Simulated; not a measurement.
The gradient vanishes at this geometry of [ammonia]+ (point group D3h).

```xyz
4

N      0.0000     0.0000     0.0000
H     -0.6222    -0.7965    -0.0091
H     -0.3787     0.9370     0.0144
H      1.0010    -0.1405    -0.0053
```
Charge +1, spin multiplicity 2.

Problem. Is this stationary point a minimum or a saddle point for Hartree-Fock/def2-TZVP, unrestricted? Give the evidence from the Hessian.

Solution. Minimum. Harmonic wavenumbers (cm⁻¹): 884, 1651, 1651, 3529, 3711, 3711. At this point <S²> = 0.76.
